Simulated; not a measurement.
**Nudged elastic band run: CH7OSi**

input.yaml

```yaml
crystal:
  periodic: [false, false, false]
  atoms:
    - { symbol: H, position_ang: [-0.198429, 0.561229, -1.433485] }
    - { symbol: C, position_ang: [0.214026, -0.462414, -1.177185] }
    - { symbol: O, position_ang: [-0.280265, -0.932866, 0.062235] }
    - { symbol: Si, position_ang: [-0.079262, -0.101759, 1.514892] }
    - { symbol: H, position_ang: [-0.796498, 2.075118, -1.640374] }
    - { symbol: H, position_ang: [-0.103234, -1.157806, -1.980974] }
    - { symbol: H, position_ang: [1.326143, -0.379523, -1.192188] }
    - { symbol: H, position_ang: [-0.697311, 1.268342, 1.434419] }
    - { symbol: H, position_ang: [1.379205, 0.052891, 1.855426] }
    - { symbol: H, position_ang: [-0.764477, -0.923112, 2.557232] }
magnetization:
  spin_polarized: true
  initial_magnetization: 1
basis:
  gaussian: { orbitals: def2-SVP }
hamiltonian:
  xc: blyp
  dispersion: d4
neb:
  order_check: false
  images: 5
  f_tol: 0.05
  max_iterations: 60
  optimiser: fire
  climbing: immediate
  final_atoms:
    - { symbol: H, position_ang: [-0.59408408, 1.57149626, -2.16610806] }
    - { symbol: C, position_ang: [0.27184654, -0.71350338, -0.9443598] }
    - { symbol: O, position_ang: [-0.29427873, -1.06998679, 0.24589658] }
    - { symbol: Si, position_ang: [-0.01365827, -0.27957919, 1.72717218] }
    - { symbol: H, position_ang: [-0.75716925, 2.21386049, -2.5580833] }
    - { symbol: H, position_ang: [-0.04297738, -1.31766835, -1.80750009] }
    - { symbol: H, position_ang: [1.2475626, -0.1959547, -0.94300849] }
    - { symbol: H, position_ang: [-0.59182555, 1.10437362, 1.70125776] }
    - { symbol: H, position_ang: [1.46386085, -0.19542658, 1.98481726] }
    - { symbol: H, position_ang: [-0.68937871, -1.11751137, 2.75991397] }
  initial_path:
    images:
      - { positions_ang: [[-0.198429, 0.561229, -1.433485], [0.214026, -0.462414, -1.177185], [-0.280265, -0.932866, 0.062235], [-0.079262, -0.101759, 1.514892], [-0.796498, 2.075118, -1.640374], [-0.103234, -1.157806, -1.980974], [1.326143, -0.379523, -1.192188], [-0.697311, 1.268342, 1.434419], [1.379205, 0.052891, 1.855426], [-0.764477, -0.923112, 2.557232]] }
      - { positions_ang: [[-0.19946124, 0.64222619, -1.44062265], [0.20908127, -0.4760064, -1.17023659], [-0.27122489, -0.88898738, 0.07200732], [-0.08226317, -0.08196997, 1.5175992], [-0.69506383, 1.96131542, -1.61395612], [-0.15963821, -1.14906498, -1.95652638], [1.31181311, -0.40472268, -1.20640057], [-0.74783963, 1.2483183, 1.46202592], [1.35863699, 0.12270152, 1.83743945], [-0.72414239, -0.97371001, 2.49866844]] }
      - { positions_ang: [[-0.20049349, 0.72322338, -1.44776031], [0.20413654, -0.48959879, -1.16328818], [-0.26218478, -0.84510877, 0.08177963], [-0.08526435, -0.06218094, 1.52030639], [-0.59362967, 1.84751283, -1.58753825], [-0.21604243, -1.14032395, -1.93207875], [1.29748322, -0.42992237, -1.22061314], [-0.79836827, 1.2282946, 1.48963283], [1.33806899, 0.19251203, 1.81945289], [-0.68380778, -1.02430803, 2.44010488]] }
      - { positions_ang: [[-0.20152573, 0.80422057, -1.45489796], [0.19919181, -0.50319119, -1.15633977], [-0.25314467, -0.80123015, 0.09155195], [-0.08826552, -0.04239191, 1.52301359], [-0.4921955, 1.73371025, -1.56112037], [-0.27244664, -1.13158293, -1.90763113], [1.28315333, -0.45512205, -1.23482571], [-0.8488969, 1.2082709, 1.51723975], [1.31750098, 0.26232255, 1.80146634], [-0.64347316, -1.07490604, 2.38154132]] }
      - { positions_ang: [[-0.33237851, 1.05997913, -1.69196799], [0.22341005, -0.57329525, -1.08567978], [-0.26685602, -0.8908157, 0.14300016], [-0.06339644, -0.12145433, 1.59106645], [-0.58052008, 1.89376033, -1.89344135], [-0.19595689, -1.1936114, -1.87425411], [1.27128975, -0.36873293, -1.1375533], [-0.76320645, 1.17363847, 1.57857909], [1.36628761, 0.10973951, 1.86258331], [-0.65877501, -1.08910782, 2.50766553]] }
      - { positions_ang: [[-0.4632313, 1.31573769, -1.92903803], [0.2476283, -0.64339932, -1.01501979], [-0.28056738, -0.98040124, 0.19444837], [-0.03852735, -0.20051676, 1.65911932], [-0.66884467, 2.05381041, -2.22576233], [-0.11946714, -1.25563988, -1.8408771], [1.25942617, -0.28234382, -1.0402809], [-0.677516, 1.13900604, 1.63991842], [1.41507423, -0.04284354, 1.92370028], [-0.67407686, -1.1033096, 2.63378975]] }
      - { positions_ang: [[-0.59408408, 1.57149626, -2.16610806], [0.27184654, -0.71350338, -0.9443598], [-0.29427873, -1.06998679, 0.24589658], [-0.01365827, -0.27957919, 1.72717218], [-0.75716925, 2.21386049, -2.5580833], [-0.04297738, -1.31766835, -1.80750009], [1.2475626, -0.1959547, -0.94300849], [-0.59182555, 1.10437362, 1.70125776], [1.46386085, -0.19542658, 1.98481726], [-0.68937871, -1.11751137, 2.75991397]] }
```

Run as:

```bash
$ dft run input.yaml --threads 2 --pin off --max-ram 3072MiB --backend cpu --events-out ev --progress --plain --runs-dir out
```

Output, in part (warnings, iteration lines, the closing report on the highest movable image, with atoms numbered from 0):

```
NEB end point (image 0): max|allowed force component| = 1.811e-2 eV/Å (the criterion of neb.relax_end_points is 1.000e-2)
NEB end point (image 6): max|allowed force component| = 1.906e-2 eV/Å (the criterion of neb.relax_end_points is 1.000e-2)
NEB iter   1: max|band force component| = 1.500e0 eV/Å  barrier→ = 0.2101 eV  barrier← = 0.5527 eV  CI = image 3  Δτ_max = 0.0243 Å  (199 SCF iters)
NEB iter   2: max|band force component| = 7.640e-1 eV/Å  barrier→ = 0.1388 eV  barrier← = 0.4814 eV  CI = image 3  Δτ_max = 0.0324 Å  (154 SCF iters)
NEB iter   3: max|band force component| = 1.113e0 eV/Å  barrier→ = 0.0855 eV  barrier← = 0.4281 eV  CI = image 3  Δτ_max = 0.0046 Å  (156 SCF iters)
NEB iter   4: max|band force component| = 8.544e-1 eV/Å  barrier→ = 0.0782 eV  barrier← = 0.4208 eV  CI = image 3  Δτ_max = 0.0081 Å  (134 SCF iters)
NEB iter   5: max|band force component| = 5.474e-1 eV/Å  barrier→ = 0.0686 eV  barrier← = 0.4112 eV  CI = image 3  Δτ_max = 0.0099 Å  (160 SCF iters)
NEB iter   6: max|band force component| = 5.764e-1 eV/Å  barrier→ = 0.0608 eV  barrier← = 0.4034 eV  CI = image 3  Δτ_max = 0.0022 Å  (160 SCF iters)
NEB iter   7: max|band force component| = 5.253e-1 eV/Å  barrier→ = 0.0582 eV  barrier← = 0.4008 eV  CI = image 3  Δτ_max = 0.0041 Å  (119 SCF iters)
NEB iter   8: max|band force component| = 1.294e0 eV/Å  barrier→ = 0.0538 eV  barrier← = 0.3964 eV  CI = image 2  Δτ_max = 0.0063 Å  (126 SCF iters)
NEB iter   9: max|band force component| = 1.308e0 eV/Å  barrier→ = 0.0509 eV  barrier← = 0.3936 eV  CI = image 2  Δτ_max = 0.0115 Å  (134 SCF iters)
NEB iter  10: max|band force component| = 1.296e0 eV/Å  barrier→ = 0.0480 eV  barrier← = 0.3906 eV  CI = image 2  Δτ_max = 0.0165 Å  (132 SCF iters)
NEB iter  11: max|band force component| = 1.236e0 eV/Å  barrier→ = 0.0449 eV  barrier← = 0.3875 eV  CI = image 2  Δτ_max = 0.0213 Å  (130 SCF iters)
NEB iter  12: max|band force component| = 1.106e0 eV/Å  barrier→ = 0.0418 eV  barrier← = 0.3844 eV  CI = image 2  Δτ_max = 0.0284 Å  (138 SCF iters)
NEB iter  13: max|band force component| = 1.074e0 eV/Å  barrier→ = 0.0385 eV  barrier← = 0.3811 eV  CI = image 2  Δτ_max = 0.0365 Å  (137 SCF iters)
NEB iter  14: max|band force component| = 1.292e0 eV/Å  barrier→ = 0.0356 eV  barrier← = 0.3782 eV  CI = image 2  Δτ_max = 0.0431 Å  (134 SCF iters)
NEB iter  15: max|band force component| = 1.939e0 eV/Å  barrier→ = 0.0332 eV  barrier← = 0.3758 eV  CI = image 2  Δτ_max = 0.0598 Å  (138 SCF iters)
NEB iter  16: max|band force component| = 2.849e0 eV/Å  barrier→ = 0.0318 eV  barrier← = 0.3744 eV  CI = image 2  Δτ_max = 0.0808 Å  (137 SCF iters)
NEB iter  17: max|band force component| = 2.126e0 eV/Å  barrier→ = 0.0313 eV  barrier← = 0.3739 eV  CI = image 2  Δτ_max = 0.0951 Å  (150 SCF iters)
NEB iter  18: max|band force component| = 5.075e-1 eV/Å  barrier→ = 0.0320 eV  barrier← = 0.3746 eV  CI = image 2  Δτ_max = 0.0018 Å  (150 SCF iters)
NEB iter  19: max|band force component| = 4.715e-1 eV/Å  barrier→ = 0.0319 eV  barrier← = 0.3745 eV  CI = image 2  Δτ_max = 0.0034 Å  (108 SCF iters)
NEB iter  20: max|band force component| = 4.026e-1 eV/Å  barrier→ = 0.0318 eV  barrier← = 0.3744 eV  CI = image 2  Δτ_max = 0.0047 Å  (111 SCF iters)
NEB iter  21: max|band force component| = 3.077e-1 eV/Å  barrier→ = 0.0317 eV  barrier← = 0.3743 eV  CI = image 2  Δτ_max = 0.0056 Å  (111 SCF iters)
NEB iter  22: max|band force component| = 2.432e-1 eV/Å  barrier→ = 0.0316 eV  barrier← = 0.3742 eV  CI = image 2  Δτ_max = 0.0058 Å  (116 SCF iters)
NEB iter  23: max|band force component| = 2.392e-1 eV/Å  barrier→ = 0.0316 eV  barrier← = 0.3742 eV  CI = image 2  Δτ_max = 0.0054 Å  (117 SCF iters)
NEB iter  24: max|band force component| = 3.062e-1 eV/Å  barrier→ = 0.0315 eV  barrier← = 0.3741 eV  CI = image 2  Δτ_max = 0.0064 Å  (117 SCF iters)
NEB iter  25: max|band force component| = 2.836e-1 eV/Å  barrier→ = 0.0314 eV  barrier← = 0.3740 eV  CI = image 2  Δτ_max = 0.0076 Å  (126 SCF iters)
NEB iter  26: max|band force component| = 3.172e-1 eV/Å  barrier→ = 0.0315 eV  barrier← = 0.3741 eV  CI = image 2  Δτ_max = 0.0090 Å  (128 SCF iters)
NEB iter  27: max|band force component| = 2.612e-1 eV/Å  barrier→ = 0.0316 eV  barrier← = 0.3742 eV  CI = image 2  Δτ_max = 0.0115 Å  (129 SCF iters)
NEB iter  28: max|band force component| = 3.048e-1 eV/Å  barrier→ = 0.0317 eV  barrier← = 0.3743 eV  CI = image 2  Δτ_max = 0.0152 Å  (130 SCF iters)
NEB iter  29: max|band force component| = 3.040e-1 eV/Å  barrier→ = 0.0319 eV  barrier← = 0.3745 eV  CI = image 2  Δτ_max = 0.0195 Å  (131 SCF iters)
NEB iter  30: max|band force component| = 2.193e-1 eV/Å  barrier→ = 0.0321 eV  barrier← = 0.3747 eV  CI = image 2  Δτ_max = 0.0233 Å  (133 SCF iters)
NEB iter  31: max|band force component| = 2.061e-1 eV/Å  barrier→ = 0.0324 eV  barrier← = 0.3750 eV  CI = image 2  Δτ_max = 0.0246 Å  (130 SCF iters)
NEB iter  32: max|band force component| = 2.934e-1 eV/Å  barrier→ = 0.0328 eV  barrier← = 0.3754 eV  CI = image 2  Δτ_max = 0.0231 Å  (132 SCF iters)
NEB iter  33: max|band force component| = 1.755e-1 eV/Å  barrier→ = 0.0332 eV  barrier← = 0.3758 eV  CI = image 2  Δτ_max = 0.0030 Å  (134 SCF iters)
NEB iter  34: max|band force component| = 1.024e-1 eV/Å  barrier→ = 0.0332 eV  barrier← = 0.3758 eV  CI = image 2  Δτ_max = 0.0045 Å  (110 SCF iters)
NEB iter  35: max|band force component| = 9.377e-2 eV/Å  barrier→ = 0.0332 eV  barrier← = 0.3758 eV  CI = image 2  Δτ_max = 0.0050 Å  (117 SCF iters)
NEB iter  36: max|band force component| = 8.884e-2 eV/Å  barrier→ = 0.0332 eV  barrier← = 0.3758 eV  CI = image 2  Δτ_max = 0.0058 Å  (119 SCF iters)
NEB iter  37: max|band force component| = 8.753e-2 eV/Å  barrier→ = 0.0333 eV  barrier← = 0.3759 eV  CI = image 2  Δτ_max = 0.0073 Å  (121 SCF iters)
NEB iter  38: max|band force component| = 8.029e-2 eV/Å  barrier→ = 0.0333 eV  barrier← = 0.3759 eV  CI = image 2  Δτ_max = 0.0086 Å  (122 SCF iters)
NEB iter  39: max|band force component| = 7.424e-2 eV/Å  barrier→ = 0.0334 eV  barrier← = 0.3760 eV  CI = image 2  Δτ_max = 0.0106 Å  (122 SCF iters)
NEB iter  40: max|band force component| = 5.647e-2 eV/Å  barrier→ = 0.0334 eV  barrier← = 0.3760 eV  CI = image 2  Δτ_max = 0.0127 Å  (125 SCF iters)
NEB iter  41: max|band force component| = 6.960e-2 eV/Å  barrier→ = 0.0335 eV  barrier← = 0.3761 eV  CI = image 2  Δτ_max = 0.0018 Å  (127 SCF iters)
NEB iter  42: max|band force component| = 4.915e-2 eV/Å  barrier→ = 0.0335 eV  barrier← = 0.3761 eV  CI = image 2  Δτ_max = 0.0000 Å  (255 SCF iters)
Total energy: -11067.29937813 eV, -406.7157504614 hartree
Atom 0 at    -0.152153     0.724617    -1.448641 Å, force     0.008584    -0.050953     0.017511 eV/Å
Atom 1 at     0.181869    -0.470023    -1.187929 Å, force    -0.013620     0.018812     0.018011 eV/Å
Atom 2 at    -0.312582    -0.865874     0.051061 Å, force    -0.005412    -0.015551    -0.016171 eV/Å
Atom 3 at    -0.114205    -0.065365     1.529506 Å, force    -0.001551    -0.005867    -0.003322 eV/Å
Atom 4 at    -0.422822     1.754717    -1.586767 Å, force    -0.025712     0.070648    -0.020073 eV/Å
Atom 5 at    -0.271022    -1.072708    -2.000605 Å, force     0.023496    -0.003510    -0.000349 eV/Å
Atom 6 at     1.293557    -0.448544    -1.255942 Å, force    -0.000564    -0.006989     0.025917 eV/Å
Atom 7 at    -0.936535     1.189732     1.572056 Å, force     0.010515    -0.003023    -0.010186 eV/Å
Atom 8 at     1.328870     0.286651     1.766771 Å, force    -0.002038    -0.016082    -0.020676 eV/Å
Atom 9 at    -0.595078    -1.033101     2.560488 Å, force     0.006302     0.012516     0.009337 eV/Å
Dipole moment:     0.150226    -0.084688     0.046769 e Å
```

The run converged. The order of the stationary point at the top wasn't checked.

Final band (atoms are numbered from 1 in the order of the input):

```
image  path coordinate (Å)  energy (kcal/mol)  H1–C2 (Å)  H1–H5 (Å)
    0                 0.00                0.0       1.13       1.64
    1                 0.36                0.1       1.16       1.37
    2                 0.72                0.8       1.27       1.07
    3                 1.28               -5.1       1.97       0.79
    4                 1.84               -7.0       2.26       0.78
    5                 2.39               -7.6       2.44       0.77
    6                 2.95               -7.9       2.73       0.77
```

Time of the run: 3.9 min on 2 threads of Intel(R) Xeon(R) Platinum 8488C (Sapphire Rapids), on a shared host, peak memory 0.16 GiB.
